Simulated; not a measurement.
# F2H2: the cost of one run

Computed with an electronic-structure code, Gaussian basis. Level: PBE0-D4 structure, single points in def2-TZVPPD.

Levels: PBE-D4, revPBE-D4, BLYP-D4, r2SCAN-D4, B97M-V, PBE0-D4, B3LYP-D4, HSE06-D4, wB97X-V, wB97M-V, B2PLYP, Hartree-Fock, MP2, CCSD, CCSD(T). The reference is CCSD(T) extrapolated to the basis limit.

Cores are frozen in the correlated methods. B3LYP uses VWN-RPA correlation. B2PLYP carries no dispersion term here.

**1. The system as given**

The pair, from a GFN2-xTB docking trial: 4 atoms, charge 0, spin multiplicity 1.

Atoms are counted from 1 here; the program's logs count them from 0.

Bond lengths: F1–H2 0.932 Å, F3–H4 0.938 Å.

Geometry (Å):

```
atom     x (Å)     y (Å)     z (Å)
  F1   0.06600  -0.18150  -0.95780
  H2  -0.02220   0.34600  -1.72050
  F3  -0.04740   0.07720   1.77950
  H4   0.00370  -0.24170   0.89890
```

Atoms 1 to 2 are fragment A (HF), the rest fragment B (HF).

**2. A first relaxation in a small basis**

The input, pre/in.yaml:

```yaml
crystal:
  periodic: [false, false, false]
  atoms:
    - {symbol: F, position_ang: [0.066000, -0.181500, -0.957800]}
    - {symbol: H, position_ang: [-0.022200, 0.346000, -1.720500]}
    - {symbol: F, position_ang: [-0.047400, 0.077200, 1.779500]}
    - {symbol: H, position_ang: [0.003700, -0.241700, 0.898900]}
basis:
  gaussian: {orbitals: def2-SVP}
hamiltonian: {xc: pbe, dispersion: d4}
relax: {f_tol: 0.03, max_steps: 250}
```

Started as:

```console
$ dft run in.yaml --threads 2 --pin off --events-out ev --progress --plain --max-ram 5222MiB
```

**Question.** How long does this run take on 2 threads of Intel Xeon 6975P-C, shared host?

About 2.7 s.
